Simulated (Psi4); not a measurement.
# BH (SMILES [BH]): M06-2X/cc-pVDZ (sweep point 8)

What is the vertical ionisation energy of BH at M06-2X/cc-pVDZ (sweep point 8)? 

The calculation is run with Psi4 1.11.

4 further runs of the same task are left out: 4 set aside as unsound or not needed.

### 1 The system as given

BH: 2 atoms, total charge 0, spin state singlet. SMILES: `[BH]`. The bond length is the measured one.

Bond lengths: B1–H2 1.232 Å.

### 2 A single-point energy at M06-2X/cc-pVDZ (sweep point 8)

Input file bh.py:

```python
import psi4

psi4.set_memory(1600000000)
psi4.set_num_threads(1)
psi4.core.set_output_file('output.dat', False)

geom = psi4.geometry("""
B      0.000000     0.000000     0.000000
H      0.000000     0.000000     1.232400
symmetry c1
""")

psi4.set_options({
    'basis': 'cc-pVDZ',
    'reference': 'rks',
    'puream': True,
    'scf_type': 'pk',
    'dft_radial_points': 250,
    'dft_spherical_points': 1202,
})

e_tot, wfn = psi4.energy('m06-2x', molecule=geom, return_wfn=True)
print('E =', round(e_tot, 9))
```

Command:

```sh
$ python bh.py
```

output.dat, cut to the lines that bear on the results:

```text
[...]
  Running in c1 symmetry.
[...]
  Nuclear repulsion =    2.146937725860111
[...]
  Multiplicity = 1
[...]
  Nalpha       = 3
  Nbeta        = 3
[...]
    Number of basis functions: 19
[...]
   @RKS iter   1:   -25.27291580542142   -4.84395e-01   3.61242e-03 ADIIS/DIIS
[...]
   @RKS iter   5:   -25.27695458678471   -6.04159e-08   9.29801e-07 DIIS
[...]
    Orbital Energies [Eh]
    ---------------------
    Doubly Occupied:
       1A     -7.136613     2A     -0.548396     3A     -0.279711
    Virtual:
       4A     -0.039137     5A     -0.039137     6A      0.176398
       7A      0.298997     8A      0.352693     9A      0.352693
      10A      0.413946    11A      0.658706    12A      0.717587
      13A      0.717587    14A      0.736384    15A      0.736384
      16A      1.183588    17A      1.628999    18A      1.628999
      19A      2.159222
    Final Occupation by Irrep:
[...]
  @RKS Final Energy:   -25.27695458678471
   => Energetics <=
    Nuclear Repulsion Energy =              2.1469377258601106
    One-Electron Energy =                 -37.2402219192067463
    Two-Electron Energy =                  11.8712639227704457
    DFT Exchange-Correlation Energy =      -2.0549343162085245
    Empirical Dispersion Energy =           0.0000000000000000
    VV10 Nonlocal Energy =                  0.0000000000000000
    Total Energy =                        -25.2769545867847114
[...]
 Multipole Moments:
 ------------------------------------------------------------------------------------
     Multipole            Electronic (a.u.)      Nuclear  (a.u.)        Total (a.u.)
 ------------------------------------------------------------------------------------
 L = 1.  Multiply by 2.5417464519 to convert [e a0] to [Debye]
 Dipole X            :         -0.0000000            0.0000000           -0.0000000
 Dipole Y            :         -0.0000000            0.0000000           -0.0000000
 Dipole Z            :         -0.5686761            1.1570103            0.5883342
 Magnitude           :                                                    0.5883342
[...]
```

On the terminal:

```text
E = -25.276954587
```

Run time: 5.1 s. Hardware: 1 thread of AMD EPYC 9R45 (Zen 5), shared host; peak memory 1.1 GiB.

### 3 The doublet cation

Input file run.py:

```python
import psi4

psi4.set_memory(1600000000)
psi4.set_num_threads(1)
psi4.core.set_output_file('bh.out', False)

m = psi4.geometry("""
1 2
B      0.000000     0.000000     0.000000
H      0.000000     0.000000     1.232400
symmetry c1
""")

psi4.set_options(dict(reference='uks', puream=True, scf_type='pk', dft_radial_points=250, dft_spherical_points=1202, maxiter=150))

E = psi4.energy('m06-2x/cc-pVDZ')
print(f'total energy {E:.8f} hartree = {E * 27.211386:.5f} eV')
```

Command:

```sh
$ python run.py
```

bh.out, cut to the lines that bear on the results:

```text
[...]
  Running in c1 symmetry.
[...]
  Nuclear repulsion =    2.146937725860111
[...]
  Multiplicity = 2
[...]
  Nalpha       = 3
  Nbeta        = 2
[...]
    Number of basis functions: 19
[...]
   @UKS iter   1:   -24.90108799181330   -1.12567e-01   7.86330e-03 DIIS/ADIIS
[...]
   @UKS iter   8:   -24.92648890107038   -4.34126e-09   1.62464e-07 DIIS
[...]
   @S^2 Observed:                7.517602382E-01
[...]
    Orbital Energies [Eh]
    ---------------------
    Alpha Occupied:
       1A     -7.582074     2A     -0.909142     3A     -0.700181
    Alpha Virtual:
       4A     -0.375873     5A     -0.375873     6A     -0.087996
       7A      0.034154     8A      0.063389     9A      0.063389
      10A      0.107928    11A      0.375851    12A      0.383788
      13A      0.383788    14A      0.405559    15A      0.405559
      16A      0.871279    17A      1.334006    18A      1.334006
      19A      1.910627
    Beta Occupied:
[...]
  @UKS Final Energy:   -24.92648890107038
   => Energetics <=
    Nuclear Repulsion Energy =              2.1469377258601106
    One-Electron Energy =                 -34.9459240315871398
    Two-Electron Energy =                   9.7807191860768476
    DFT Exchange-Correlation Energy =      -1.9082217814201943
    Empirical Dispersion Energy =           0.0000000000000000
    VV10 Nonlocal Energy =                  0.0000000000000000
    Total Energy =                        -24.9264889010703747
[...]
 Multipole Moments:
 ------------------------------------------------------------------------------------
     Multipole            Electronic (a.u.)      Nuclear  (a.u.)        Total (a.u.)
 ------------------------------------------------------------------------------------
 L = 1.  Multiply by 2.5417464519 to convert [e a0] to [Debye]
 Dipole X            :          0.0000000            0.0000000            0.0000000
 Dipole Y            :         -0.0000000            0.0000000           -0.0000000
 Dipole Z            :         -0.9845090            1.1570103            0.1725013
 Magnitude           :                                                    0.1725013
[...]
```

Standard output:

```text
total energy -24.92648890 hartree = -678.28431 eV
```

It took 11 s on 1 thread of AMD EPYC 9R45 (Zen 5), shared host; peak memory 1.1 GiB.

### 4 Outcome

Level: M06-2X/cc-pVDZ (sweep point 8).

| quantity | value |
| --- | --- |
| singlet BH: total energy | -25.27695 Eh |
| singlet BH: dipole moment | 1.50 D |
| singlet BH: HOMO energy | -7.61 eV |
| singlet BH: LUMO energy | -1.06 eV |
| singlet BH: HOMO–LUMO gap | 6.55 eV |
| doublet cation: total energy | -24.92649 Eh |
| doublet cation: HOMO energy (highest over α and β) | -19.05 eV |
| doublet cation: LUMO energy (lowest over α and β) | -12.92 eV |
| doublet cation: ⟨S²⟩ | 0.752 |
| vertical ionisation energy (to the doublet cation) | 9.537 eV |

What this shows: The vertical ionisation energy comes to 9.54 eV (920 kJ/mol). The negative HOMO energy of the first species, 7.61 eV, lies 1.93 eV below that difference.
